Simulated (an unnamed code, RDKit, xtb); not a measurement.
# C4H4NO: ranking a sample of isomers, part 2 of 2

A sample of isomers of C4H4NO is drawn. Aim: find which of them has the lowest free energy at 298.15 K, then its properties. The sample is small against all isomers, and the most stable one of this formula need not be in it.

xtb, the unnamed code and PySCF; isolated molecules. Earlier steps stand in the parts before.

## Step 9: The final energy

Single points at CCSD(T)/def2-SVP + MP2/def2-TZVPP - MP2/def2-SVP on the refined geometries decide the order.

c807a, CCSD(T)/def2-SVP:

input.yaml

```yaml
crystal:
  periodic: [false, false, false]
  atoms:
    - {symbol: C, position_ang: [-0.624537, -0.448923, 1.858000]}
    - {symbol: C, position_ang: [0.113742, -0.610499, 0.675012]}
    - {symbol: C, position_ang: [1.314314, -1.334168, 0.621589]}
    - {symbol: C, position_ang: [2.054528, -1.504872, -0.530362]}
    - {symbol: N, position_ang: [-1.247234, -0.309637, 2.841917]}
    - {symbol: O, position_ang: [1.644077, -0.966063, -1.695793]}
    - {symbol: H, position_ang: [-0.280120, -0.145189, -0.234264]}
    - {symbol: H, position_ang: [1.702416, -1.796515, 1.533230]}
    - {symbol: H, position_ang: [2.988341, -2.077087, -0.533284]}
    - {symbol: H, position_ang: [2.273104, -1.179747, -2.395740]}
basis:
  gaussian:
    orbitals: def2-SVP
magnetization:
  spin_polarized: true
  initial_magnetization: 1
correlation:
  method: ccsd_t
  frozen_orbitals: {"N": 1, C: 1, O: 1, H: 0}
scf:
  omitted_lower_state_checks: [cluster_reference]
```

Launch:

```console
$ dft run input.yaml --threads 2 --pin off --max-ram 4350MiB --events-out events.jsonl --progress --plain --runs-dir runs
```

The program printed (excerpt; [...] marks lines left out):

```text
Warning: RAYON_NUM_THREADS=2 ignored (pool sized by the plan → 2); use --threads N
Functional definition: HF
  name "HF"
[...]
1063 factors; integrals over basis functions are off by at most 1.3e-3 eV
[...]
mean field -7696.77504184 eV, -282.8512657262 hartree, gradient 3.9e-6 eV, S^2 1.125210; 1 other end points of the search recorded, 0 dependent functions left out
6 core orbitals not correlated: weight in the atoms' cores, before any rotation towards them, 1.000 or more for the frozen orbitals, at most 0.000 for the correlated occupied ones
reference -7696.77504184 eV, -282.8512657262 hartree; 16, 15 occupied and 82, 83 virtual orbitals, 1063 factors
second order -21.83953688 eV of doubles, -0.00000000 eV of singles
cycle   1  -22.29471966 eV  change   -4.6e-1 eV  update   1.4e-1
[...]
cycle  14  -23.47057821 eV  change   -5.9e-6 eV  update   1.6e-5
perturbative correction -0.87214546 eV, -0.0320507546 hartree
Total energy: -7721.11776551 eV, -283.7458443210 hartree
Checks for a lower state left out: cluster_reference
```

It took 85 s on 2 threads of Intel Xeon at 2.50GHz (Skylake/Cascade Lake), shared host; peak memory 1.1 GiB.

## Step 10: c807a at MP2/def2-TZVPP

Edit input.yaml of step 9 so:

```diff
@@ -14,11 +14,4 @@
 basis:
-  gaussian:
-    orbitals: def2-SVP
-magnetization:
-  spin_polarized: true
-  initial_magnetization: 1
-correlation:
-  method: ccsd_t
-  frozen_orbitals: {"N": 1, C: 1, O: 1, H: 0}
-scf:
-  omitted_lower_state_checks: [cluster_reference]
+  gaussian: {orbitals: def2-TZVPP}
+magnetization: {spin_polarized: true, initial_magnetization: 1}
+correlation: {method: mp2, frozen_orbitals: {"N": 1, C: 1, O: 1, H: 0}}
```

Launch:

```console
$ dft run input.yaml --threads 2 --pin off --max-ram 4350MiB --events-out events.jsonl --progress --plain --runs-dir runs
```

The program printed:

```text
Warning: RAYON_NUM_THREADS=2 ignored (pool sized by the plan → 2); use --threads N
[... 2 set-up lines as earlier in the session ...]
  exchange = exact_x
  correlation = 0
1493 factors; integrals over basis functions are off by at most 8.2e-4 eV
mean field evaluation 1: about -7700.5159 eV, gradient 2.9e1 eV
mean field evaluation 2: about -7700.5272 eV, gradient 2.9e1 eV
mean field evaluation 4: about -7705.1865 eV, gradient 5.4e0 eV
mean field evaluation 8: about -7705.6792 eV, gradient 6.6e-1 eV
mean field evaluation 16: about -7705.7250 eV, gradient 9.2e-3 eV
mean field -7705.72496149 eV, -283.1801692066 hartree, gradient 2.8e-6 eV, S^2 1.119151; 1 other end points of the search recorded, 0 dependent functions left out
6 core orbitals not correlated: weight in the atoms' cores, before any rotation towards them, 1.000 or more for the frozen orbitals, at most 0.000 for the correlated occupied ones
reference -7705.72496149 eV, -283.1801692066 hartree; 16, 15 occupied and 220, 221 virtual orbitals, 1493 factors
second order -27.06603289 eV of doubles, -0.00000000 eV of singles
Total energy: -7732.79099438 eV, -284.1748275694 hartree
```

It took 37 s on 2 threads of Intel Xeon at 2.50GHz (Skylake/Cascade Lake), shared host; peak memory 0.67 GiB.

## Step 11: c961c at CCSD(T)/def2-SVP

input.yaml

```yaml
basis:
  gaussian: {orbitals: def2-SVP}
crystal:
  periodic: [false, false, false]
  atoms:
    - {symbol: C, position_ang: [2.431244, 2.160771, -0.441585]}
    - {symbol: C, position_ang: [1.154048, 1.585153, -0.554500]}
    - {symbol: C, position_ang: [0.845424, 0.294154, -0.082320]}
    - {symbol: C, position_ang: [1.738542, -0.553495, 0.538642]}
    - {symbol: N, position_ang: [3.500521, 2.630774, -0.341877]}
    - {symbol: O, position_ang: [1.448588, -1.782282, 0.989075]}
    - {symbol: H, position_ang: [0.376165, 2.184365, -1.035095]}
    - {symbol: H, position_ang: [-0.186361, -0.052205, -0.224955]}
    - {symbol: H, position_ang: [2.783003, -0.277506, 0.715379]}
    - {symbol: H, position_ang: [0.516926, -1.982709, 0.811633]}
magnetization: {spin_polarized: true, initial_magnetization: 1}
correlation: {method: ccsd_t, frozen_orbitals: {"N": 1, C: 1, O: 1, H: 0}}
scf: {omitted_lower_state_checks: [cluster_reference]}
```

Launch:

```console
$ dft run input.yaml --threads 2 --pin off --max-ram 4350MiB --events-out events.jsonl --progress --plain --runs-dir runs
```

The program printed (excerpt; [...] marks lines left out):

```text
Warning: RAYON_NUM_THREADS=2 ignored (pool sized by the plan → 2); use --threads N
[... 2 set-up lines as earlier in the session ...]
[...]
1064 factors; integrals over basis functions are off by at most 1.2e-3 eV
[...]
mean field -7696.69658291 eV, -282.8483824136 hartree, gradient 2.1e-6 eV, S^2 1.104487; 1 other end points of the search recorded, 0 dependent functions left out
6 core orbitals not correlated: weight in the atoms' cores, before any rotation towards them, 1.000 or more for the frozen orbitals, at most 0.000 for the correlated occupied ones
reference -7696.69658291 eV, -282.8483824136 hartree; 16, 15 occupied and 82, 83 virtual orbitals, 1064 factors
second order -21.91653896 eV of doubles, -0.00000000 eV of singles
cycle   1  -22.34519328 eV  change   -4.3e-1 eV  update   1.4e-1
[...]
cycle  14  -23.50979084 eV  change   -7.9e-6 eV  update   1.6e-5
perturbative correction -0.87703769 eV, -0.0322305405 hartree
Total energy: -7721.08341144 eV, -283.7445818321 hartree
Checks for a lower state left out: cluster_reference
```

It took 89 s on 2 threads of Intel Xeon at 2.50GHz (Skylake/Cascade Lake), shared host; peak memory 1.1 GiB.

The reference is strongly spin-contaminated for c807a (⟨S²⟩ 1.13), c807a (⟨S²⟩ 1.12), c961c (⟨S²⟩ 1.10), c807b (⟨S²⟩ 1.11), c807b (⟨S²⟩ 1.10), c961b (⟨S²⟩ 1.11), so the correlated energies there are unreliable.

## Step 12: Putting it together

Energies in kcal/mol from c807a; G adds the thermal terms to the CCSD(T)/def2-SVP + MP2/def2-TZVPP - MP2/def2-SVP energy. The columns left of the relaxed level are at the tight-binding geometries.

```csv
label,SMILES,spin,GFN2-xTB,HF/STO-3G,r2SCAN-D4/def2-SVP,"r2SCAN-D4/def2-SVP, relaxed",HF/def2-SVP,MP2/def2-SVP,CCSD(T)/def2-SVP + MP2/def2-TZVPP - MP2/def2-SVP,G,share at equilibrium,T1
c807a,N#C[CH]/C=C\O,doublet,0.0,0.0,0.0,0.0,0.0,0.0,0.0,0.0,43.0 %,0.035
c961b,N#C[CH]/C=C/O,doublet,-1.2,0.5,0.5,0.4,1.4,0.1,0.4,0.4,22.9 %,0.035
c807b,N#C[CH]/C=C\O,doublet,-2.2,1.0,0.2,0.2,1.9,0.2,0.5,0.4,21.9 %,0.035
c961c,N#C[CH]/C=C/O,doublet,-3.0,0.2,0.3,0.2,1.8,0.0,0.6,0.7,12.3 %,0.035
```

Lowest found: c807a, `N#C[CH]/C=C\O`, a doublet of point group Cs. Bond lengths: C1–C2 1.404 Å, C2–C3 1.403 Å, C3–C4 1.380 Å, C1–N5 1.173 Å, C4–O6 1.348 Å, C2–H7 1.095 Å, C3–H8 1.093 Å, C4–H9 1.095 Å, O6–H10 0.965 Å. Some angles: C1–C2–C3 122.8°, C2–C1–N5 179.6°, C2–C3–C4 123.7°, C3–C4–O6 120.6°, C1–C2–H7 117.5°, C3–C2–H7 119.7°, C2–C3–H8 119.4°, C4–C3–H8 117.0°, C3–C4–H9 121.6°, O6–C4–H9 117.8°.

```xyz
10

C    -0.6245   -0.4489    1.8580
C     0.1137   -0.6105    0.6750
C     1.3143   -1.3342    0.6216
C     2.0545   -1.5049   -0.5304
N    -1.2472   -0.3096    2.8419
O     1.6441   -0.9661   -1.6958
H    -0.2801   -0.1452   -0.2343
H     1.7024   -1.7965    1.5332
H     2.9883   -2.0771   -0.5333
H     2.2731   -1.1797   -2.3957
```

## Step 13: Density, orbitals and dipole (PBE0/def2-SVPD)

input.yaml

```yaml
crystal:
  periodic: [false, false, false]
  atoms:
    - {symbol: C, position_ang: [-0.624537, -0.448923, 1.858000]}
    - {symbol: C, position_ang: [0.113742, -0.610499, 0.675012]}
    - {symbol: C, position_ang: [1.314314, -1.334168, 0.621589]}
    - {symbol: C, position_ang: [2.054528, -1.504872, -0.530362]}
    - {symbol: N, position_ang: [-1.247234, -0.309637, 2.841917]}
    - {symbol: O, position_ang: [1.644077, -0.966063, -1.695793]}
    - {symbol: H, position_ang: [-0.280120, -0.145189, -0.234264]}
    - {symbol: H, position_ang: [1.702416, -1.796515, 1.533230]}
    - {symbol: H, position_ang: [2.988341, -2.077087, -0.533284]}
    - {symbol: H, position_ang: [2.273104, -1.179747, -2.395740]}
basis:
  gaussian: {orbitals: def2-SVPD}
magnetization: {spin_polarized: true, initial_magnetization: 1}
hamiltonian: {xc: pbe0}
output: {forces: true, orbitals: {seedname: orbitals}}
```

Launch:

```console
$ dft run input.yaml --threads 2 --pin off --max-ram 4350MiB --events-out events.jsonl --progress --plain --runs-dir runs
```

The program printed (excerpt; [...] marks lines left out):

```text
Warning: RAYON_NUM_THREADS=2 ignored (pool sized by the plan → 2); use --threads N
Functional definition: PBE0
  name "PBE0"
[...]
1292 factors; their error is unknown
[...]
mean field -7733.87529717 eV, -284.2146749620 hartree, gradient 8.1e-5 eV, S^2 0.787997; 0 other end points of the search recorded, 0 dependent functions left out
[...]
reference -7733.87533284 eV, -284.2146762727 hartree; 22, 21 occupied and 133, 134 virtual orbitals, 1292 factors
Total energy: -7733.87533284 eV, -284.2146762727 hartree
Atom 0 at    -0.624537    -0.448923     1.858000 Å, force    -0.447045     0.089166     0.746336 eV/Å
Atom 1 at     0.113742    -0.610499     0.675012 Å, force     0.180543    -0.073374    -0.155471 eV/Å
Atom 2 at     1.314314    -1.334168     0.621589 Å, force    -0.056635     0.059448    -0.095745 eV/Å
Atom 3 at     2.054528    -1.504872    -0.530362 Å, force    -0.152124     0.068739     0.102309 eV/Å
Atom 4 at    -1.247234    -0.309637     2.841917 Å, force     0.437883    -0.093563    -0.706478 eV/Å
Atom 5 at     1.644077    -0.966063    -1.695793 Å, force     0.355956    -0.216541    -0.008629 eV/Å
Atom 6 at    -0.280120    -0.145189    -0.234264 Å, force     0.018735    -0.034392     0.094676 eV/Å
Atom 7 at     1.702416    -1.796515     1.533230 Å, force    -0.013492     0.028197    -0.083108 eV/Å
Atom 8 at     2.988341    -2.077087    -0.533284 Å, force    -0.104648     0.066545    -0.010289 eV/Å
Atom 9 at     2.273104    -1.179747    -2.395740 Å, force    -0.219173     0.105775     0.116399 eV/Å
Dipole moment:     0.945670    -0.335524    -0.993317 e Å
```

Wall time 22 s (2 threads of Intel Xeon at 2.50GHz (Skylake/Cascade Lake), shared host); peak memory 0.44 GiB.

## Step 14: Frequencies after a tight-binding relaxation (GFN2-xTB)

start.xyz

```xyz
10
c807a
C     -0.624537    -0.448923     1.858000
C      0.113742    -0.610499     0.675012
C      1.314314    -1.334168     0.621589
C      2.054528    -1.504872    -0.530362
N     -1.247234    -0.309637     2.841917
O      1.644077    -0.966063    -1.695793
H     -0.280120    -0.145189    -0.234264
H      1.702416    -1.796515     1.533230
H      2.988341    -2.077087    -0.533284
H      2.273104    -1.179747    -2.395740
```

Launch:

```console
$ xtb start.xyz --gfn 2 --ohess tight --uhf 1
```

The program printed (excerpt; [...] marks lines left out):

```text
* xtb version 6.7.1
[...]
          :  # basis functions                  28          :
[...]
          :  # electrons                        31          :
[...]
          :  Hamiltonian                  GFN2-xTB          :
[...]
          :  net charge                          0          :
          :  unpaired electrons                  1          :
[...]
   *** convergence criteria satisfied after 12 iterations ***
[...]
   *** GEOMETRY OPTIMIZATION CONVERGED AFTER 7 ITERATIONS ***
[...]
   *** convergence criteria satisfied after 3 iterations ***
[...]
         ::                     SUMMARY                     ::
         :::::::::::::::::::::::::::::::::::::::::::::::::::::
         :: total energy             -17.474918016801 Eh    ::
         :: gradient norm              0.000366810814 Eh/a0 ::
         :: HOMO-LUMO gap              3.345407645759 eV    ::
         ::.................................................::
         :: SCC energy               -17.759298591384 Eh    ::
         :: -> isotropic ES            0.026703657331 Eh    ::
         :: -> anisotropic ES          0.004208970313 Eh    ::
         :: -> anisotropic XC          0.019625090504 Eh    ::
         :: -> dispersion             -0.005299510826 Eh    ::
         :: repulsion energy           0.284380574582 Eh    ::
         :: add. restraining           0.000000000000 Eh    ::
         :: total charge               0.000000000000 e     ::
         :::::::::::::::::::::::::::::::::::::::::::::::::::::
[...]
        16        1.0000           -0.3412169              -9.2850 (HOMO)
        17                         -0.2182755              -5.9396 (LUMO)
[...]
molecular dipole:
                 x           y           z       tot (Debye)
 q only:        1.293      -0.453      -1.384
   full:        1.791      -0.626      -1.925       6.869
molecular quadrupole (traceless):
[...]
          | TOTAL ENERGY              -17.474918016803 Eh   |
          | TOTAL ENTHALPY            -17.398764264170 Eh   |
          | TOTAL FREE ENERGY         -17.436081193002 Eh   |
          | GRADIENT NORM               0.000367050439 Eh/α |
[...]
```

## Step 15: The cation at the same geometry (PBE0/def2-SVPD)

Edit input.yaml of step 13 so:

```diff
@@ -7,3 +7,3 @@
     - {symbol: C, position_ang: [2.054528, -1.504872, -0.530362]}
-    - {symbol: N, position_ang: [-1.247234, -0.309637, 2.841917]}
+    - {symbol: "N", position_ang: [-1.247234, -0.309637, 2.841917]}
     - {symbol: O, position_ang: [1.644077, -0.966063, -1.695793]}
@@ -15,4 +15,3 @@
   gaussian: {orbitals: def2-SVPD}
-magnetization: {spin_polarized: true, initial_magnetization: 1}
-hamiltonian: {xc: pbe0}
-output: {forces: true, orbitals: {seedname: orbitals}}
+total_charge: 1
+hamiltonian: {xc: {name: PBE0}}
```

Launch:

```console
$ dft run input.yaml --threads 2 --pin off --max-ram 4350MiB --events-out events.jsonl --progress --plain --runs-dir runs
```

The program printed:

```text
Warning: RAYON_NUM_THREADS=2 ignored (pool sized by the plan → 2); use --threads N
[... 2 set-up lines as earlier in the session ...]
  parameter a = 0.25
  parameter kappa = 0.804
  parameter beta = 0.06672455060314922
  exchange = (1 - a)*pbe_x(kappa = kappa, mu = beta*pi^2/3) + a*exact_x
  correlation = pbe_c(beta = beta)
1292 factors; their error is unknown
mean field evaluation 1: about -7717.8218 eV, gradient 6.2e1 eV
mean field evaluation 2: about -7710.8290 eV, gradient 8.8e1 eV
mean field evaluation 4: about -7725.6996 eV, gradient 8.5e0 eV
mean field evaluation 8: about -7725.8499 eV, gradient 2.6e-1 eV
mean field evaluation 16: about -7725.8245 eV, gradient 4.4e-4 eV
mean field -7725.82452924 eV, -283.9188146976 hartree, gradient 5.8e-5 eV, S^2 0.000000; 0 other end points of the search recorded, 0 dependent functions left out
reference -7725.82456661 eV, -283.9188160708 hartree; 21, 21 occupied and 134, 134 virtual orbitals, 1292 factors
Total energy: -7725.82456661 eV, -283.9188160708 hartree
```

Wall time 9.3 s (2 threads of Intel Xeon at 2.50GHz (Skylake/Cascade Lake), shared host); peak memory 0.41 GiB.

Difference from the parent: 8.05 eV. Only this spin of the product was run; a higher spin can lie lower.

## Step 16: The anion at the same geometry (PBE0/def2-SVPD)

Edit input.yaml of step 15 so:

```diff
@@ -7,3 +7,3 @@
     - {symbol: C, position_ang: [2.054528, -1.504872, -0.530362]}
-    - {symbol: "N", position_ang: [-1.247234, -0.309637, 2.841917]}
+    - {symbol: N, position_ang: [-1.247234, -0.309637, 2.841917]}
     - {symbol: O, position_ang: [1.644077, -0.966063, -1.695793]}
@@ -14,4 +14,8 @@
 basis:
-  gaussian: {orbitals: def2-SVPD}
-total_charge: 1
-hamiltonian: {xc: {name: PBE0}}
+  gaussian:
+    orbitals: def2-SVPD
+hamiltonian:
+  xc: pbe0
+total_charge: -1
+scf:
+  lower_state_search: off
```

Launch:

```console
$ dft run input.yaml --threads 2 --pin off --max-ram 4350MiB --events-out events.jsonl --progress --plain --runs-dir runs
```

The program printed (excerpt; [...] marks lines left out):

```text
Warning: RAYON_NUM_THREADS=2 ignored (pool sized by the plan → 2); use --threads N
[... 2 set-up lines as earlier in the session ...]
[...]
1292 factors; their error is unknown
[...]
mean field -7734.98939560 eV, -284.2556173242 hartree, gradient 3.1e-6 eV, S^2 0.000000; 0 other end points of the search recorded, 0 dependent functions left out
reference -7734.98943342 eV, -284.2556187139 hartree; 22, 22 occupied and 133, 133 virtual orbitals, 1292 factors
Total energy: -7734.98943342 eV, -284.2556187139 hartree
Checks for a lower state left out: stability, starts, cluster_reference, orbital_swaps, neighbouring_geometries, increment
```

Wall time 6 s (2 threads of Intel Xeon at 2.50GHz (Skylake/Cascade Lake), shared host); peak memory 0.41 GiB.

Parent less the species with the added electron: 1.11 eV.

## Step 17: The quartet at the same geometry (PBE0/def2-SVPD)

input.yaml

```yaml
crystal:
  periodic: [false, false, false]
  atoms:
    - symbol: C
      position_ang: [-0.624537, -0.448923, 1.858000]
    - symbol: C
      position_ang: [0.113742, -0.610499, 0.675012]
    - symbol: C
      position_ang: [1.314314, -1.334168, 0.621589]
    - symbol: C
      position_ang: [2.054528, -1.504872, -0.530362]
    - symbol: N
      position_ang: [-1.247234, -0.309637, 2.841917]
    - symbol: O
      position_ang: [1.644077, -0.966063, -1.695793]
    - symbol: H
      position_ang: [-0.280120, -0.145189, -0.234264]
    - symbol: H
      position_ang: [1.702416, -1.796515, 1.533230]
    - symbol: H
      position_ang: [2.988341, -2.077087, -0.533284]
    - symbol: H
      position_ang: [2.273104, -1.179747, -2.395740]
basis:
  gaussian:
    orbitals: def2-SVPD
total_charge: 0
magnetization:
  spin_polarized: true
  initial_magnetization: 3
hamiltonian:
  xc: {name: PBE0}
```

Launch:

```console
$ dft run input.yaml --threads 2 --pin off --max-ram 4350MiB --events-out events.jsonl --progress --plain --runs-dir runs
```

The program printed (excerpt; [...] marks lines left out):

```text
Warning: RAYON_NUM_THREADS=2 ignored (pool sized by the plan → 2); use --threads N
[... 7 set-up lines as earlier in the session ...]
1292 factors; their error is unknown
mean field evaluation 1: about -7723.3487 eV, gradient 3.3e1 eV
mean field evaluation 2: about -7717.2333 eV, gradient 4.5e1 eV
mean field evaluation 4: about -7728.4795 eV, gradient 5.7e0 eV
mean field evaluation 8: about -7728.6636 eV, gradient 1.9e-1 eV
mean field evaluation 16: about -7728.6413 eV, gradient 2.3e-3 eV
mean field -7728.64125802 eV, -284.0223275711 hartree, gradient 6.6e-5 eV, S^2 3.774535; 0 other end points of the search recorded, 0 dependent functions left out
reference -7728.64129383 eV, -284.0223288872 hartree; 23, 20 occupied and 132, 135 virtual orbitals, 1292 factors
Total energy: -7728.64129383 eV, -284.0223288872 hartree
```

Run time: 18 s. Hardware: 2 threads of Intel Xeon at 2.50GHz (Skylake/Cascade Lake), shared host; peak memory 0.44 GiB.

It lies 5.23 eV above the doublet.

## Step 18: Summary of results

The summary covers parts 1 to 2.

```
                                                     quantity                                                                     value
                                       lowest structure found                                                N#C[CH]/C=C\O, doublet, Cs
                                                next finalist                          N#C[CH]/C=C/O, doublet, 0.4 kcal/mol higher in G
                    share at equilibrium, among the finalists                                                                    43.0 %
                                                       funnel  67 starts, 59 minima at GFN2-xTB, 12 screening runs, 5 relaxed, 4 ranked
harmonic wavenumbers, lowest and highest (r2SCAN-D4/def2-SVP)                                                         123 and 3855 cm⁻¹
                          rotational constants, same geometry                                             0.6388, 0.05264, 0.04864 cm⁻¹
                               dipole moment (PBE0/def2-SVPD)                                                                    6.78 D
          HOMO energy (highest over α and β) (PBE0/def2-SVPD)                                                                  -6.06 eV
           LUMO energy (lowest over α and β) (PBE0/def2-SVPD)                                                                  -2.92 eV
           vertical ionisation energy (to the singlet cation)                                                                   8.05 eV
                                   vertical electron affinity                                                                   1.11 eV
                                vertical quartet less doublet                                                                  +5.23 eV
```

**Reading.** The search ends on `N#C[CH]/C=C\O`. The next finalist is drawn with the same bonds. At 0.4 kcal/mol the two aren't resolved. GFN2-xTB, r2SCAN-D4/def2-SVP, r2SCAN-D4/def2-SVP, relaxed, HF/def2-SVP and MP2/def2-SVP already put its bonding pattern lowest among the structures in one piece; HF/STO-3G favours the doublet C[CH]C(=O)C#N (c881a, not a finalist). 23 minima inside the window were never screened. Lowest found is not proven lowest: the search is finite, and each finalist counts with one conformer. Only 40 drawn patterns were tried, so whole families of isomers are missing, and the result ranks this sample alone.
